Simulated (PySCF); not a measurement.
**oxazole: gas-phase deprotonation enthalpies at several levels**

Structure: `c1cocn1` (C3H3NO). Non-hydrogen atoms are numbered in `[cH:1]1[cH:2][o:3][cH:4][n:5]1`. These are map numbers, not IUPAC locants.

All levels share the PBE0-D3(BJ)/ma-def2-SVP structures and the PBE0-D3(BJ)/ma-def2-SVP thermal terms; only the single-point energies (PySCF) change. Values are gas-phase deprotonation enthalpies (298 K, kJ/mol).

```
                    level    C4    C2    C1   time
 BLYP-D3(BJ)/ma-def2-TZVP  1578  1587  1632   56 s
B3LYP-D3(BJ)/ma-def2-TZVP  1594  1601  1649   26 s
      PBE0-D3(BJ)/6-31+G*  1596  1599  1649  8.9 s
       HSE06/ma-def2-TZVP  1600  1606  1654   60 s
 PBE0-D3(BJ)/ma-def2-TZVP  1602  1607  1656      –
      PBE0-D3(BJ)/pcseg-2  1609  1614  1663   23 s
       B97-2/ma-def2-TZVP  1609  1615  1663   26 s
        OPBE/ma-def2-TZVP  1610  1616  1662   58 s
   PBE0-D3(BJ)/def2-TZVPP  1613  1619  1669   24 s
      PBE0-D3(BJ)/pcseg-1  1616  1620  1673  6.7 s
   PBE0-D3(BJ)/def2-SV(P)  1637  1638  1692  6.6 s
       PBE0-D3(BJ)/6-31G*  1661  1665  1720  6.7 s
```

Times are wall times for all single points of a level on 1 thread of Arm Neoverse V1, a shared host; the dash marks the run that also made the structures. BLYP, HSE06, OPBE ran on a slower path of this set-up, which computes the density-fitting integrals anew in every SCF cycle while the other levels store them. So the times needn't show the usual order of cost, and those levels read slower than they are.

The widest spread is that of C1: 88 kJ/mol, from 1632 to 1720.

Caveats: the order of C4 and C2 is undecided: the gaps lie inside the method's error (some 10 kJ/mol, one structure a species).

Bases without diffuse functions serve anions poorly.
